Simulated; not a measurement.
# C3H6N2O: ranking of conformers from a Python script

A script is to give a ranking of conformers; the system is C3H6N2O.

Computed with the Python package of the program. Level of theory: PBE0/cc-pVDZ.

## 1. The structure

The script builds its own geometries from the SMILES C=NC(=N)OC.

The script holds or builds the structure itself.

## 2. Script

The input, run_conformers.py:

```python
# -*- coding: utf-8 -*-
import dft as az
from rdkit import Chem
from rdkit.Chem import AllChem

params = {
    "basis": "cc-pVDZ",
    "xc": "pbe0",
}

rd = Chem.AddHs(Chem.MolFromSmiles("C=NC(=N)OC"))
ids = list(AllChem.EmbedMultipleConfs(rd, numConfs=20, randomSeed=508, pruneRmsThresh=0.4))
field = [energy for _, energy in AllChem.MMFFOptimizeMoleculeConfs(rd)]
distinct = {round(e, 2): i for i, e in zip(ids, field)}
chosen = sorted(distinct.items())[:5]
found = []
for force_field, index in chosen:
    c3h6n2o = az.Crystal.molecule()
    for atom, xyz in zip(rd.GetAtoms(), rd.GetConformer(index).GetPositions()):
        c3h6n2o = c3h6n2o.atom(atom.GetSymbol(), xyz.round(5).tolist())
    calc = (
        c3h6n2o.calculation()
        .basis(gaussian=params["basis"])
        .functional(params["xc"])
        .scf(lower_state_search="standard")
    )
    found.append(calc.run().report["free_energy_ev"])
print("conformer   MMFF (kcal/mol)   this level (kcal/mol)")
for (force_field, index), e in zip(chosen, found):
    print(f"{index:9d} {force_field - chosen[0][0]:17.2f} {23.060548 * (e - min(found)):17.3f}")
```

## 3. The input behind the calls

The engine receives this input (first run):

```yaml
crystal:
  periodic: [false, false, false]
  atoms:
    - { symbol: C, position_ang: [2.20728, -0.3414, -0.19688] }
    - { symbol: "N", position_ang: [1.50982, 0.7247, -0.00477] }
    - { symbol: C, position_ang: [0.1608, 0.59377, -0.05545] }
    - { symbol: "N", position_ang: [-0.52979, 1.55052, -0.55586] }
    - { symbol: O, position_ang: [-0.3585, -0.54287, 0.45803] }
    - { symbol: C, position_ang: [-1.78523, -0.6238, 0.43384] }
    - { symbol: H, position_ang: [1.7791, -1.33585, -0.41423] }
    - { symbol: H, position_ang: [3.30663, -0.28281, -0.15584] }
    - { symbol: H, position_ang: [0.16786, 2.2547, -0.82158] }
    - { symbol: H, position_ang: [-2.07554, -1.57803, 0.88243] }
    - { symbol: H, position_ang: [-2.15467, -0.60197, -0.59623] }
    - { symbol: H, position_ang: [-2.22775, 0.18303, 1.02653] }
basis:
  gaussian:
    orbitals: cc-pVDZ
hamiltonian:
  xc: pbe0
scf:
  lower_state_search: standard
```

## 4. Launch

Launch:

```sh
$ python run_conformers.py
```

The log of the run:

```text
conformer   MMFF (kcal/mol)   this level (kcal/mol)
        2              0.00             0.000
        0              6.30             3.474
```

Run time: 13 s. Hardware: 1 thread of Arm Neoverse N1, shared host; peak memory 0.34 GiB.

## 5. Inputs of later runs

The engine's inputs for the other runs:

Run 2, against run 1:

```diff
@@ -4,12 +4,12 @@
-    - { symbol: C, position_ang: [2.20728, -0.3414, -0.19688] }
-    - { symbol: "N", position_ang: [1.50982, 0.7247, -0.00477] }
-    - { symbol: C, position_ang: [0.1608, 0.59377, -0.05545] }
-    - { symbol: "N", position_ang: [-0.52979, 1.55052, -0.55586] }
-    - { symbol: O, position_ang: [-0.3585, -0.54287, 0.45803] }
-    - { symbol: C, position_ang: [-1.78523, -0.6238, 0.43384] }
-    - { symbol: H, position_ang: [1.7791, -1.33585, -0.41423] }
-    - { symbol: H, position_ang: [3.30663, -0.28281, -0.15584] }
-    - { symbol: H, position_ang: [0.16786, 2.2547, -0.82158] }
-    - { symbol: H, position_ang: [-2.07554, -1.57803, 0.88243] }
-    - { symbol: H, position_ang: [-2.15467, -0.60197, -0.59623] }
-    - { symbol: H, position_ang: [-2.22775, 0.18303, 1.02653] }
+    - { symbol: C, position_ang: [2.55747, 0.18018, -0.30898] }
+    - { symbol: "N", position_ang: [1.59495, -0.29069, 0.40468] }
+    - { symbol: C, position_ang: [0.32156, -0.0162, 0.01865] }
+    - { symbol: "N", position_ang: [0.03799, 0.68664, -1.0186] }
+    - { symbol: O, position_ang: [-0.57533, -0.57364, 0.85973] }
+    - { symbol: C, position_ang: [-1.97581, -0.40407, 0.63141] }
+    - { symbol: H, position_ang: [2.42903, 0.79438, -1.21725] }
+    - { symbol: H, position_ang: [3.59735, -0.03086, -0.01318] }
+    - { symbol: H, position_ang: [-0.96889, 0.77152, -1.12788] }
+    - { symbol: H, position_ang: [-2.51367, -0.93234, 1.42343] }
+    - { symbol: H, position_ang: [-2.24402, 0.65547, 0.6785] }
+    - { symbol: H, position_ang: [-2.26063, -0.84038, -0.33051] }
```

## 6. The runs side by side

One row for each of the 2 runs:

| run | energy from run 1 (eV) | SCF cycles | CPU time (s) |
| --- | --- | --- | --- |
| 1 | 0.0000 | 19 | 6.4 |
| 2 | 0.1506 | 18 | 6.3 |

## 7. Summary of results

```
        quantity     value
   runs compared         2
          lowest     run 1
next above it by  0.151 eV
```

The structures are force-field minima, not relaxed at this level. The SMILES has no stereo marks, so cis and trans isomers can stand among them. Of those tried, run 1 is lowest; run 2 lies 0.151 eV above it. The conformers keep their force-field geometries.
